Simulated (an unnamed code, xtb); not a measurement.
## Two structures of C4HF

Structure X: a singlet given by its coordinates. Structure Y: `[C]=C=C=CF`, a singlet. Both are isolated molecules in the gas phase, relaxed with PBE0-D3(BJ)/def2-SVP.

X (Å):

```yaml
atoms:
  - { symbol: C, position_ang: [-2.0689, -0.5179, 2.3691] }
  - { symbol: C, position_ang: [-1.2151, 0.4466, 2.4972] }
  - { symbol: C, position_ang: [-1.1841, -0.2283, 1.1381] }
  - { symbol: C, position_ang: [-0.6387, -0.2334, 0.0272] }
  - { symbol: F, position_ang: [-0.5380, 1.4139, 2.9876] }
  - { symbol: H, position_ang: [-0.1404, -0.2044, -0.9249] }
```

Close contacts (Å): C1–C2 1.29, C1–C3 1.54, C2–C3 1.52, C2–F5 1.28, C3–C4 1.24, C4–H6 1.08.

Y (Å):

```xyz
6

C     1.0104    0.0707   -0.5614
C    -1.5578   -0.0135   -0.1112
C    -2.8315   -0.0286    0.1333
C    -0.2901    0.0031   -0.3550
F     1.6554   -0.7352   -1.3848
H     1.6297    0.8144   -0.0484
```

Energies in hartree; the thermal terms are from PBE0-D3(BJ)/def2-SVP harmonic frequencies (ideal gas, rigid rotor, one conformer each, 298.15 K, 1 atm) and include the zero-point energy:

```
                               X           Y
E, CCSD(T)/def2-TZVP  −252.223067  −252.241020
   zero-point energy     0.028529     0.030025
        H(298 K) − E     0.034363     0.036005
        G(298 K) − E     0.001127     0.002204
```

Work out ΔE, ΔE₀, ΔH and ΔG for X → Y in kcal/mol (1 Eh = 627.51 kcal/mol) and the equilibrium ratio [Y]/[X].

1. ΔE = −252.241020 − (−252.223067) = −0.017953 Eh = −11.27 kcal/mol.
2. ΔE₀ = ΔE + ΔZPE = −0.017953 + (+0.001496) Eh = −10.33 kcal/mol.
3. ΔH = ΔE + (+0.001642) Eh = −10.24 kcal/mol.
4. ΔG = ΔE + (+0.001077) Eh = −10.59 kcal/mol, so ΔS = (ΔH − ΔG)/T = +5.0 J/(mol K).
5. kT = 0.9442 mEh, so K = [Y]/[X] = exp(−ΔG/kT) = exp(+17.87) ≈ 5.8 × 10^7.

Structure Y is favoured at this temperature. An error of 1 kcal/mol in ΔG would change K by a factor of 5.4. GFN2-xTB gave ΔE the other sign. Large T1 diagnostics make the coupled-cluster value less sure. Mirror images and further conformers aren't counted.

Other levels gave ΔE = +6.9 (GFN2-xTB); −18.5 (HF/STO-3G, GFN2-xTB geometries); −9.2 (r2SCAN-D4/def2-SVP, GFN2-xTB geometries); −8.1 (PBE0-D3(BJ)/def2-SVP); −21.9 (HF/def2-TZVP); −5.9 (MP2/def2-TZVP) kcal/mol. The correlated steps freeze 5 core orbitals. Programs: unnamed code, xtb 6.7.1.

Wall-clock times with 6 atoms in the input: unnamed code (10 runs), 0.16 to 32 s each. They ran on 2 threads of Intel Xeon at 2.7 GHz. Each time covers all that its run computed. The hosts were shared, and the unnamed code was a development build.
